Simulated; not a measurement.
**How the elastic constant C44 of zinc-blende CdSe moves with the method**

No measured value is used here.

```csv
level (code),value (GPa),cell (Å³/atom)
LDA,24.1,27.10
PBE,(withheld),29.73
PBEsol,22.5,28.12
r²SCAN,22.5,28.84
```

### Question
Fill in the missing entries.

### Answer

- PBE, value (GPa): 21.7

Each level is taken at its own relaxed cell. Cutoffs differ between the levels. The program's density-functional and Hartree–Fock values are scalar-relativistic unless marked +SOC, with PAW data made under PBE.
